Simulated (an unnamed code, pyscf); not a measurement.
PH₃ + borane (BH₃) -> PH₃ + borane (BH₃), a four-centre exchange on the singlet surface: H–P, B–H broken, H–P, B–H formed. Single points on ωB97X-D3(BJ)/def2-SVP structures (PySCF, gas phase). Wave-function energies: unnamed code, frozen core, RHF or UHF references. In kcal/mol, from the separated reactants.

Cost: rough CPU time of the saddle's run relative to CCSD(T)/cc-pV(D+d)Z, from one job on a shared machine, with the HF step and its search for lower states.

```json
[
 {"level": "ωB97M-D3(BJ)/def2-TZVP", "barrier": "11.26", "reaction energy": "0.00", "cost": "–"},
 {"level": "r²SCAN/def2-TZVP", "barrier": "5.98", "reaction energy": "0.00", "cost": "–"},
 {"level": "CCSD(T)/cc-pV(D+d)Z", "barrier": "18.00", "reaction energy": "0.00", "cost": "1"},
 {"level": "CCSDT(Q)/cc-pV(D+d)Z", "barrier": "…", "reaction energy": "0.00", "cost": "66"},
 {"level": "CCSD(T)/cc-pV(T+d)Z", "barrier": "14.69", "reaction energy": "0.00", "cost": "10"},
 {"level": "CCSD(T)/cc-pV(Q+d)Z", "barrier": "…", "reaction energy": "0.00", "cost": "–"}
]
```

**Question.** What belongs in the gaps?

**Answer.** 
- CCSDT(Q)/cc-pV(D+d)Z, barrier: 17.73
- CCSD(T)/cc-pV(Q+d)Z, barrier: 13.96

In cc-pV(D+d)Z, going from CCSD(T) to CCSDT(Q) shifts the barrier by -0.27 and the reaction energy by 0.00 kcal/mol. With HF in the quadruple-zeta basis and the correlation energy extrapolated as X⁻³ from X = 3, 4, CCSD(T) gives 13.49 and 0.00; adding the double-zeta shift gives ΔE‡ = 13.21 and ΔE = 0.00 kcal/mol, without core correlation, relativity or geometry relaxation at these levels. At the saddle there is also a short B–P contact that neither side keeps. One saddle was located; it need not be the lowest between these sides.
